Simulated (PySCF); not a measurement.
# triplet C5H7N at 6 levels

Aim: a comparison of 6 runs (U-r2SCAN/6-31G*, UB2PLYP/6-31G*, UB3LYP/6-31G*, UM06-2X/6-31G*, UM06-L/6-31G*, USCS-MP2/6-31G*) of triplet C5H7N. The job is set up through a Python script.

The results are computed with PySCF 2.14.0.

1 further run of the same task is left out (set aside as unsound or not needed).

## (1) The structure to begin with

The species is C5H7N (13 atoms), meant as a triplet with charge 0. As SMILES of the parent species, `Cn1cccc1`. Geometry: relaxed at GFN2-xTB. That shape belongs to the parent species and isn't relaxed for this state.

Bond lengths: C1–N2 1.434 Å, N2–C3 1.358 Å, C3–C4 1.368 Å, C4–C5 1.407 Å, N2–C6 1.358 Å, C5–C6 1.368 Å, C1–H7 1.095 Å, C1–H8 1.090 Å, C1–H9 1.090 Å, C3–H10 1.073 Å, C4–H11 1.072 Å, C5–H12 1.072 Å, C6–H13 1.073 Å. Some angles: C1–N2–C3 125.6°, C1–N2–C6 125.6°, C3–N2–C6 108.7°, N2–C3–C4 108.7°, C3–C4–C5 107.0°, C4–C5–C6 107.0°, N2–C6–C5 108.7°, N2–C1–H7 111.1°, N2–C1–H8 109.9°, N2–C1–H9 109.9°.

## (2) A single-point energy at U-r2SCAN/6-31G(d) (spherical functions) (run 1)

The input, input.py:

```python
from pyscf import gto, dft

mol = gto.Mole()
mol.atom = '''
C     -0.259540    -0.790570     1.666130
N     -0.083340    -0.188220     0.376490
C      0.423100    -0.805300    -0.722350
C      0.485180     0.101850    -1.744860
C      0.000250     1.323210    -1.240950
C     -0.337180     1.109880     0.067780
H      0.643140    -0.686400     2.277340
H     -0.479490    -1.852360     1.552220
H     -1.088070    -0.312340     2.188890
H      0.696090    -1.842530    -0.698170
H      0.834390    -0.085840    -2.741190
H     -0.091380     2.245970    -1.779440
H     -0.743130     1.782640     0.798100
'''
mol.verbose = 3
mol.max_memory = 1860
mol.spin = 2
mol.basis = '6-31g*'
mol.build()

ks = dft.UKS(mol, xc='r2scan')
ks.conv_tol = 1e-10
ks.grids.level = 5
ks.kernel()
if not ks.converged:
    ks = ks.newton().run(ks.mo_coeff, ks.mo_occ)

etot = ks.e_tot
print('E(%s) = %.9f' % ('R2SCAN', etot))
```

Command:

```bash
$ OMP_NUM_THREADS=1 python input.py
```

The program printed:

```text
WARN: HOMO -0.05014788118703 >= LUMO -0.271619444756211

WARN: HOMO 0.0482150873231419 >= LUMO -0.0788354824523467

WARN: HOMO -0.00979970787158946 >= LUMO -0.140596962623028

WARN: HOMO -0.00963474049881041 >= LUMO -0.136519401042793

WARN: HOMO -0.0116400390972422 >= LUMO -0.135612792271606

WARN: HOMO -0.010989872075772 >= LUMO -0.134875860463321

WARN: HOMO -0.0111536043216596 >= LUMO -0.134822851076552

WARN: HOMO -0.0112989852933127 >= LUMO -0.134833572455004

WARN: HOMO -0.0112473903746215 >= LUMO -0.134829683153336

WARN: HOMO -0.0112281395225096 >= LUMO -0.134798021364357

WARN: HOMO -0.0112341741337594 >= LUMO -0.134809488419025

WARN: HOMO -0.0112381031083144 >= LUMO -0.134814380206678

WARN: HOMO -0.01123571221606 >= LUMO -0.134812249334062

WARN: HOMO -0.011236099295461 >= LUMO -0.134812622418146

WARN: HOMO -0.0112358753178419 >= LUMO -0.134812714479432

WARN: HOMO -0.0112361033284181 >= LUMO -0.134812815924829

WARN: HOMO -0.0112360130784563 >= LUMO -0.134812808105945

WARN: HOMO -0.0112354875184311 >= LUMO -0.134812659170834

WARN: HOMO -0.0112358290382089 >= LUMO -0.134812462622566

WARN: HOMO -0.0112360560627844 >= LUMO -0.134812748765348

WARN: HOMO -0.0112358514561115 >= LUMO -0.134812440653469

converged SCF energy = -249.15474285302  <S^2> = 2.008539  2S+1 = 3.0056873
E(R2SCAN) = -249.154742853
```

It took 3.5 min on 1 thread of Arm Neoverse V2, shared host; peak memory 0.58 GiB.

## (3) A single-point energy at UB2PLYP/6-31G(d) (spherical functions) (run 2)

The input, input.py:

```python
from pyscf import gto, dft, mp

mol = gto.M(
    atom='''
C       -0.259540      -0.790570       1.666130
N       -0.083340      -0.188220       0.376490
C        0.423100      -0.805300      -0.722350
C        0.485180       0.101850      -1.744860
C        0.000250       1.323210      -1.240950
C       -0.337180       1.109880       0.067780
H        0.643140      -0.686400       2.277340
H       -0.479490      -1.852360       1.552220
H       -1.088070      -0.312340       2.188890
H        0.696090      -1.842530      -0.698170
H        0.834390      -0.085840      -2.741190
H       -0.091380       2.245970      -1.779440
H       -0.743130       1.782640       0.798100
''',
    verbose=3,
    basis='6-31g*',
    max_memory=1860,
    spin=2,
    charge=0,
)

calc0 = dft.UKS(mol, xc='0.53*HF + 0.47*B88, 0.73*LYP')
calc0.conv_tol = 1e-10
calc0.grids.level = 5
calc0.kernel()
if not calc0.converged:
    calc0 = calc0.newton().run(calc0.mo_coeff, calc0.mo_occ)

pt = mp.MP2(calc0, frozen=6).run()
e_tot = calc0.e_tot + 0.27 * pt.e_corr
print('PT2 part  %.8f' % (0.27 * pt.e_corr))
print(f'total energy: {e_tot:.8f} hartree')
```

Command:

```bash
$ OMP_NUM_THREADS=1 python input.py
```

The program printed:

```text
WARN: HOMO 0.0221432729008586 >= LUMO -0.229182679785802

converged SCF energy = -248.758639884863  <S^2> = 2.0096851  2S+1 = 3.0064498
E(UMP2) = -249.684678280521  E_corr = -0.926038395658326
E(SCS-UMP2) = -249.661831363663  E_corr = -0.903191478800365
PT2 part  -0.25003037
total energy: -249.00867025 hartree
```

Run time: 90 s. Hardware: 1 thread of Arm Neoverse V2, shared host; peak memory 0.53 GiB.

Run 3 isn't shown in full; the table further down has it.

## (4) A single-point energy at UM06-2X/6-31G(d) (spherical functions) (run 4)

The input, run.py:

```python
from pyscf import gto, dft

mol = gto.Mole()
mol.atom = '''
C   -0.259540  -0.790570   1.666130
N   -0.083340  -0.188220   0.376490
C    0.423100  -0.805300  -0.722350
C    0.485180   0.101850  -1.744860
C    0.000250   1.323210  -1.240950
C   -0.337180   1.109880   0.067780
H    0.643140  -0.686400   2.277340
H   -0.479490  -1.852360   1.552220
H   -1.088070  -0.312340   2.188890
H    0.696090  -1.842530  -0.698170
H    0.834390  -0.085840  -2.741190
H   -0.091380   2.245970  -1.779440
H   -0.743130   1.782640   0.798100
'''
mol.charge = 0
mol.basis = '6-31g*'
mol.verbose = 3
mol.max_memory = 1860
mol.spin = 2
mol.build()

mf = dft.UKS(mol, xc='m06-2x')
mf.conv_tol = 1e-10
mf.grids.level = 5
mf.kernel()
if not mf.converged:
    mf = mf.newton().run(mf.mo_coeff, mf.mo_occ)

e_tot = mf.e_tot
print('Final energy', e_tot)
```

Command:

```bash
$ OMP_NUM_THREADS=1 python run.py
```

The program printed:

```text
WARN: HOMO 0.0039285494543515 >= LUMO -0.240833159318123

WARN: HOMO -0.0510894197293643 >= LUMO -0.0652026081345385

WARN: HOMO -0.0741978516014861 >= LUMO -0.0871458276838242

WARN: HOMO -0.074726081437841 >= LUMO -0.0795663423271264

WARN: HOMO -0.0741327271744407 >= LUMO -0.0773099754022049

WARN: HOMO -0.0749931593546691 >= LUMO -0.076720761140145

WARN: HOMO -0.0750505446568135 >= LUMO -0.0766680166862646

WARN: HOMO -0.0751011843568627 >= LUMO -0.0766511847767237

WARN: HOMO -0.0750855037724505 >= LUMO -0.0766377722514098

WARN: HOMO -0.0750864264352225 >= LUMO -0.0766441168134788

WARN: HOMO -0.0750895031149992 >= LUMO -0.0766503907279974

WARN: HOMO -0.0750863836453468 >= LUMO -0.0766472295219391

WARN: HOMO -0.075086801386012 >= LUMO -0.0766478806071436

WARN: HOMO -0.0750867251224299 >= LUMO -0.0766475065965331

converged SCF energy = -249.180154250831  <S^2> = 2.0056558  2S+1 = 3.0037682
Final energy -249.18015425083084
```

Run time: 2.4 min. Hardware: 1 thread of Arm Neoverse V2, shared host; peak memory 0.58 GiB.

Run 5 isn't shown in full; the table further down has it.

## (5) The energy at USCS-MP2/6-31G(d) (spherical functions) (run 6)

The input, calc.py:

```python
from pyscf import gto, mp

system = gto.Mole()
system.atom = '''
C     -0.259540    -0.790570     1.666130
N     -0.083340    -0.188220     0.376490
C      0.423100    -0.805300    -0.722350
C      0.485180     0.101850    -1.744860
C      0.000250     1.323210    -1.240950
C     -0.337180     1.109880     0.067780
H      0.643140    -0.686400     2.277340
H     -0.479490    -1.852360     1.552220
H     -1.088070    -0.312340     2.188890
H      0.696090    -1.842530    -0.698170
H      0.834390    -0.085840    -2.741190
H     -0.091380     2.245970    -1.779440
H     -0.743130     1.782640     0.798100
'''
system.spin = 2
system.max_memory = 1860
system.verbose = 3
system.charge = 0
system.basis = '6-31g*'
system.build()

mf = system.UHF()
mf.conv_tol = 1e-10
mf.kernel()
if not mf.converged:
    mf = mf.newton().run(mf.mo_coeff, mf.mo_occ)

pt = mp.MP2(mf, frozen=6).run()
etot = mf.e_tot + 1.2 * pt.e_corr_os + pt.e_corr_ss / 3
print(f'total energy: {etot:.8f} hartree')
```

Command:

```bash
$ OMP_NUM_THREADS=1 python calc.py
```

The program printed:

```text
WARN: HOMO 0.104284023063381 >= LUMO -0.186566680468311

converged SCF energy = -247.695085781637  <S^2> = 2.0194814  2S+1 = 3.0129596
E(UMP2) = -248.446029162687  E_corr = -0.7509433810493
E(SCS-UMP2) = -248.427957581654  E_corr = -0.732871800016158
total energy: -248.42795758 hartree
```

Wall time 5.1 s (1 thread of Arm Neoverse V2, shared host); peak memory 0.28 GiB.

## (6) Overview of the runs

```csv
run,level,frozen core orbitals,integration grid,energy (Eh),dipole moment (D) of the reference,HOMO energy (eV),⟨S²⟩,wall time
1,U-r2SCAN/6-31G* (spherical functions),–,5,-249.154743,0.82,-0.31,2.009,3.5 min
2,UB2PLYP/6-31G* (spherical functions),6,5,-249.008670,0.81,-2.01,2.010,90 s
3,UB3LYP/6-31G* (spherical functions),–,5,-249.304157,0.82,-0.90,2.005,65 s
4,UM06-2X/6-31G* (spherical functions),–,5,-249.180154,0.89,-2.04,2.006,2.4 min
5,UM06-L/6-31G* (spherical functions),–,5,-249.263136,0.77,-0.20,2.008,2.4 min
6,USCS-MP2/6-31G* (spherical functions),6,–,-248.427958,0.73,-3.67,2.019,5.1 s
```

## (7) Summary of results

| quantity | value |
| --- | --- |
| run 6: total energy | -248.42796 Eh |
| run 6: dipole moment (Hartree–Fock density) | 0.73 D |
| run 6: HOMO energy (Hartree–Fock orbitals) (highest over α and β) | -3.67 eV |
| run 6: LUMO energy (Hartree–Fock orbitals) (lowest over α and β) | 1.61 eV |
| run 6: correlation energy (6 core orbitals frozen) | -732.9 mEh |
| run 6: ⟨S²⟩ of the reference determinant | 2.019 |

In words: Over runs 1, 2, 3, 4, 5 the dipole moment (its size) runs from 0.77 D (UM06-L/6-31G*) to 0.89 D (UM06-2X/6-31G*). Totals of different functionals can't be ranked against each other. All runs together took 11 min, the longest 3.5 min.
